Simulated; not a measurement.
Born–Oppenheimer molecular dynamics of C3H7NS (12 atoms, charge 0, multiplicity 1). It starts at the highest image of a converged band. Of that band: Neighbouring images differ by up to 1.7 eV, so the band resolves the path poorly. A vibrational analysis at the climbing image gives one clearly imaginary mode, 1598i cm⁻¹: a first-order saddle point.

The calculation used RKS B3LYP-D4/def2-SVP.

- ensemble: NVE (velocity Verlet)
- time step: 0.5 fs
- steps asked: 200
- starting velocities drawn for: 300 K
- seed: 5555

First frame:

```xyz
12
Properties=species:S:1:pos:R:3
N -1.542 -0.520 0.341
C -0.043 -0.939 0.275
C 0.890 0.093 0.820
C 0.852 -0.176 -0.671
S 0.123 1.063 -1.777
H -1.783 0.393 0.749
H -2.016 -0.675 -0.549
H -1.187 -1.522 0.823
H 0.500 1.072 1.134
H 1.760 -0.236 1.401
H 1.670 -0.739 -1.134
H 0.852 2.131 -1.377
```

(1) How far do the bonds stretch over the last three quarters of this one trajectory? (Pairs bonded in most of those frames.)

Answers

(1) 
| bond | mean (Å) | spread (Å) | shortest | longest |
| --- | --- | --- | --- | --- |
| N1–C2 | 1.446 | 0.062 | 1.32 | 1.55 |
| N1–H6 | 1.026 | 0.025 | 0.97 | 1.08 |
| N1–H7 | 1.024 | 0.035 | 0.96 | 1.08 |
| C2–C3 | 1.512 | 0.054 | 1.43 | 1.62 |
| C2–C4 | 1.553 | 0.083 | 1.41 | 1.74 |
| C3–C4 | 1.538 | 0.057 | 1.43 | 1.63 |
| C3–H9 | 1.099 | 0.014 | 1.07 | 1.13 |
| C3–H10 | 1.098 | 0.015 | 1.07 | 1.13 |
| C4–S5 | 1.808 | 0.045 | 1.72 | 1.87 |
| C4–H11 | 1.102 | 0.025 | 1.06 | 1.15 |
| S5–H12 | 1.358 | 0.021 | 1.32 | 1.39 |

Mean temperature of the second half: 1412 K. The conserved energy stayed within 3.5 meV per atom of its start (net change 0.13 meV per atom), so there is no drift, though single steps change it by up to 51 meV in the whole system, a sign of fast motions only just resolved. The system heated up, since it started high on the potential surface and ran downhill. A run of 0.1 ps of so small a system gives no equilibrium averages. The orbitals stay closed-shell, which can raise the energy where a bond breaks towards radicals; this wasn't checked here.

Run time: 7.9 min on 2 threads of Arm Neoverse V2 (shared host), peak memory 0.24 GiB.
